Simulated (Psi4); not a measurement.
# UHF/cc-pVDZ (ints tolerance 1e-08, sweep point 4) run of CHF2S (SMILES F[C](F)S)

Aim: the vertical ionisation energy of CHF2S at UHF/cc-pVDZ (ints tolerance 1e-08, sweep point 4), from 2 runs. 

Program for the calculation: Psi4 1.11.

4 further runs of the same task are left out: 4 set aside as unsound or not needed.

### Step 1. The structure to begin with

The species is CHF2S (5 atoms), meant as a doublet with charge 0. As SMILES, `F[C](F)S`. The coordinates come from a GFN2-xTB relaxation. This is one conformer, not always the lowest.

Bond lengths: F1–C2 1.342 Å, C2–F3 1.332 Å, C2–S4 1.748 Å, S4–H5 1.336 Å. Angles: F1–C2–F3 109.5°, F1–C2–S4 117.1°, F3–C2–S4 115.6°, C2–S4–H5 93.0°.

### Step 2. A single-point energy at UHF/cc-pVDZ (ints tolerance 1e-08, sweep point 4)

The input, job.in:

```
memory 1600 MB

molecule {
  0 2
  F      1.059930     0.084330     0.946710
  C      0.237900    -0.492110     0.056920
  F     -0.201370    -1.651490     0.543360
  S     -0.976730     0.526160    -0.679570
  H     -0.119740     1.533120    -0.867410
  symmetry c1
}

set globals {
  basis cc-pVDZ
  reference uhf
  puream true
  scf_type direct
  ints_tolerance 1e-08
  maxiter 150
}

energy("hf")
```

Started as:

```console
$ psi4 -n 1 job.in job.out
```

job.out, cut to the lines that bear on the results:

```text
[...]
  Running in c1 symmetry.
[...]
  Nuclear repulsion =  160.364331056783385
[...]
  Multiplicity = 2
[...]
  Nalpha       = 21
  Nbeta        = 20
[...]
    Number of basis functions: 65
[...]
   @DF-UHF iter   1:  -634.71927102540405   -4.42833e-01   6.11557e-03 ADIIS/DIIS
[...]
   @UHF iter  15:  -634.80625292369677   -7.53130e-09   4.32248e-07 DIIS
[...]
   @S^2 Observed:                7.611659409E-01
[...]
    Orbital Energies [Eh]
    ---------------------
    Alpha Occupied:
       1A    -91.998360     2A    -26.346385     3A    -26.341380
       4A    -11.446682     5A     -9.003326     6A     -6.686138
       7A     -6.683791     8A     -6.681348     9A     -1.701303
      10A     -1.636928    11A     -1.084520    12A     -0.914426
      13A     -0.792143    14A     -0.784626    15A     -0.758974
      16A     -0.699066    17A     -0.655442    18A     -0.613368
      19A     -0.552861    20A     -0.465229    21A     -0.367994
    Alpha Virtual:
      22A      0.139248    23A      0.205406    24A      0.302320
      25A      0.352572    26A      0.504483    27A      0.597201
[...]
  @UHF Final Energy:  -634.80625292369677
   => Energetics <=
    Nuclear Repulsion Energy =            160.3643310567833851
    One-Electron Energy =               -1198.6226187669146839
    Two-Electron Energy =                 403.4520347864345808
    Total Energy =                       -634.8062529236967748
  UHF NO Occupations:
  HONO-2 :   19  A 1.9987091
  HONO-1 :   20  A 1.9968412
[...]
 Multipole Moments:
 ------------------------------------------------------------------------------------
     Multipole            Electronic (a.u.)      Nuclear  (a.u.)        Total (a.u.)
 ------------------------------------------------------------------------------------
 L = 1.  Multiply by 2.5417464519 to convert [e a0] to [Debye]
 Dipole X            :          1.0749503           -1.0834471           -0.0084967
 Dipole Y            :         -2.1710557            2.7369921            0.5659364
 Dipole Z            :          1.7036857           -2.1656932           -0.4620075
 Magnitude           :                                                    0.7306211
[...]
```

Wall time 6 s (1 thread of Intel Xeon 6975P-C (Granite Rapids), shared host); peak memory 0.26 GiB.

### Step 3. The singlet cation

The input, job.inp:

```
memory 1.6 GB

molecule {
  1 1
  F      1.059930     0.084330     0.946710
  C      0.237900    -0.492110     0.056920
  F     -0.201370    -1.651490     0.543360
  S     -0.976730     0.526160    -0.679570
  H     -0.119740     1.533120    -0.867410
  units angstrom
  symmetry c1
}

set basis cc-pVDZ
set puream true
set scf_type direct
set ints_tolerance 1e-08
set maxiter 60

result, w = energy("hf", return_wfn=True)
```

Started as:

```console
$ psi4 -i job.inp -o job.out -n 1
```

job.out, cut to the lines that bear on the results:

```text
[...]
  Running in c1 symmetry.
[...]
  Nuclear repulsion =  160.364331056783385
[...]
  Multiplicity = 1
[...]
  Nalpha       = 20
  Nbeta        = 20
[...]
    Number of basis functions: 65
[...]
   @DF-RHF iter   1:  -634.29948423111659   -2.30464e-02   8.81567e-03 DIIS/ADIIS
[...]
   @RHF iter  15:  -634.47566268284641   -1.21310e-08   4.20081e-07 DIIS
[...]
    Orbital Energies [Eh]
    ---------------------
    Doubly Occupied:
       1A    -92.307973     2A    -26.650984     3A    -26.649288
       4A    -11.826293     5A     -9.308823     6A     -6.989984
       7A     -6.987941     8A     -6.986121     9A     -1.990033
      10A     -1.924006    11A     -1.366545    12A     -1.184449
      13A     -1.076394    14A     -1.042236    15A     -1.029896
      16A     -0.954279    17A     -0.940713    18A     -0.891852
      19A     -0.808277    20A     -0.695872
[...]
  @RHF Final Energy:  -634.47566268284641
   => Energetics <=
    Nuclear Repulsion Energy =            160.3643310567833851
    One-Electron Energy =               -1186.4560081557413014
    Two-Electron Energy =                 391.6160144161115682
    Total Energy =                       -634.4756626828464050
[...]
 Multipole Moments:
 ------------------------------------------------------------------------------------
     Multipole            Electronic (a.u.)      Nuclear  (a.u.)        Total (a.u.)
 ------------------------------------------------------------------------------------
 L = 1.  Multiply by 2.5417464519 to convert [e a0] to [Debye]
 Dipole X            :          1.0025782           -1.0834471           -0.0808689
 Dipole Y            :         -1.8320688            2.7369921            0.9049234
 Dipole Z            :          1.1973308           -2.1656932           -0.9683624
 Magnitude           :                                                    1.3278372
[...]
```

It took 6 s on 1 thread of Intel Xeon 6975P-C (Granite Rapids), shared host; peak memory 0.26 GiB.

### Step 4. Outcome

Level: UHF/cc-pVDZ (ints tolerance 1e-08, sweep point 4).

| quantity | value |
| --- | --- |
| doublet CHF2S: total energy | -634.80625 Eh |
| doublet CHF2S: dipole moment | 1.86 D |
| doublet CHF2S: HOMO energy (highest over α and β) | -10.01 eV |
| doublet CHF2S: LUMO energy (lowest over α and β) | 3.34 eV |
| doublet CHF2S: ⟨S²⟩ | 0.761 |
| singlet cation: total energy | -634.47566 Eh |
| singlet cation: HOMO energy | -18.94 eV |
| singlet cation: LUMO energy | -7.36 eV |
| singlet cation: HOMO–LUMO gap | 11.57 eV |
| vertical ionisation energy (to the singlet cation) | 8.996 eV |

**Reading.** Removing an electron at fixed nuclei costs 9.00 eV (868 kJ/mol). Only the singlet of the ionised species was computed; a triplet could lie lower.
